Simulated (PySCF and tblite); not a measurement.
The numbers below are computed, except where a source is named.
C4H10O, numbered as in [CH3:1][CH2:2][CH2:3][CH2:4][OH:5]. Free energies: PBE0-D3(BJ)/def2-TZVP on PBE0-D3(BJ)/def2-SVP structures plus GFN2-xTB thermal terms, symmetry and mirror images included. Conformers within 4 kcal/mol (GFN2-xTB free energy) were kept, 7 at most. GIAO shieldings: PBE0/pcSseg-1. Shifts are against TMS (¹H), TMS (¹³C) at the same level. Programs: PySCF with density fitting and tblite.

Torsions listed: C1–C2–C3–C4, C2–C3–C4–O5, C3–C4–O5–H5. Of a mirror pair one member is shown.

```
conformer              shape  point group  mirror pair  ΔE(DFT)  Δ(G−E) at 298.15 K  δ C3 (ppm)
        1    -176°, 58°, 61°           C1          yes     0.00                0.00        40.3
        2    180°, 63°, -67°           C1          yes     0.01               -0.06        38.1
        3    180°, 178°, 60°           C1          yes     0.10               -0.14        41.1
        4      64°, 54°, 60°           C1          yes     0.35                0.08        36.8
        5     62°, 59°, -66°           C1          yes     0.56                0.06        34.4
        6    65°, 180°, -58°           C1          yes     0.74               -0.02        38.5
        7  -65°, -174°, -60°           C1          yes     0.87                0.00        38.3
```

Energies in kcal/mol; the thermal term leaves out symmetry numbers and mirror images.

Work out the weights at 298.15 K and the ¹³C shift of C3 under fast exchange.

RT = 0.592 kcal/mol. Each conformer gets RT ln(σ/g), with σ the rotational symmetry number and g = 2 for a mirror pair: 1: σ = 1, g = 2, G = 0.00 + 0.00 − 0.41 = -0.41, 0.06 above the lowest, exp(−ΔG/RT) = 0.907; 2: σ = 1, g = 2, G = 0.01 − 0.06 − 0.41 = -0.47, 0.00 above the lowest, exp(−ΔG/RT) = 1.000; 3: σ = 1, g = 2, G = 0.10 − 0.14 − 0.41 = -0.45, 0.02 above the lowest, exp(−ΔG/RT) = 0.970; 4: σ = 1, g = 2, G = 0.35 + 0.08 − 0.41 = 0.02, 0.49 above the lowest, exp(−ΔG/RT) = 0.436; 5: σ = 1, g = 2, G = 0.56 + 0.06 − 0.41 = 0.21, 0.68 above the lowest, exp(−ΔG/RT) = 0.317; 6: σ = 1, g = 2, G = 0.74 − 0.02 − 0.41 = 0.30, 0.77 above the lowest, exp(−ΔG/RT) = 0.272; 7: σ = 1, g = 2, G = 0.87 + 0.00 − 0.41 = 0.45, 0.92 above the lowest, exp(−ΔG/RT) = 0.211. The sum is 4.114, so the weights are 22.1, 24.3, 23.6, 10.6, 7.7, 6.6, 5.1 %. The averaged shift is 38.9 ppm. At 298.15 K the leading conformer alone gives 38.1 ppm and bare DFT energies give 38.7 ppm.

For its torsions the set is small; conformers may be missing.

The run behind this (15 atoms in its input) took 3.5 min of wall time on one thread of Arm Neoverse V2. The host was shared, so the time is rough.
